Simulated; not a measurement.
The first iterations of a band of BClH₅N (8 atoms, charge 0, multiplicity 1).

Theory: RKS PBE-D4/def2-mTZVP.

```
movable images  : 9
climbing image  : yes
spring          : 5.0 eV/Å²
optimiser       : quadratic models (default)
start path      : through a guess of the saddle point
force threshold : 0.05 eV/Å
iteration limit : 60
end points      : relaxed
```

Initial state:

```xyz
8
Properties=species:S:1:pos:R:3
B 0.003 -0.145 0.169
H 0.160 0.616 1.096
H 0.937 -0.245 -0.592
Cl -1.611 0.171 -0.734
N -0.214 -1.625 0.824
H -0.403 -2.319 0.090
H 0.608 -1.934 1.357
H -1.027 -1.625 1.453
```

Final state:

```xyz
8
Properties=species:S:1:pos:R:3
B 0.090 -0.755 -0.598
H -0.815 0.552 2.934
H 1.106 -0.147 -0.762
Cl -1.411 -0.143 -1.346
N 0.056 -1.923 0.160
H -0.788 -2.471 0.317
H 0.887 -2.310 0.600
H -0.674 0.092 2.358
```

| iteration | highest image above the first end (eV) | largest band force component (eV/Å) |
| --- | --- | --- |
| 1 | 5.501 | 7.222 |
| 2 | 3.472 | 4.993 |
| 3 | 2.491 | 3.883 |
| 4 | 2.430 | 3.908 |

Q: Does the band converge within its limit, and where does its top end?

A: It converged. It ended after 13 iterations with the highest image 1.830 eV above the first end. Neighbouring images differ by up to 1.3 eV, so the band resolves the path poorly. A vibrational analysis at the climbing image gives one clearly imaginary mode, 1301i cm⁻¹: a first-order saddle point. The orbitals stay closed-shell, which can raise the energy where a bond breaks towards radicals; this wasn't checked here.

The run took 120 s on 2 threads of Arm Neoverse V1, on a shared host, peak memory 0.14 GiB.
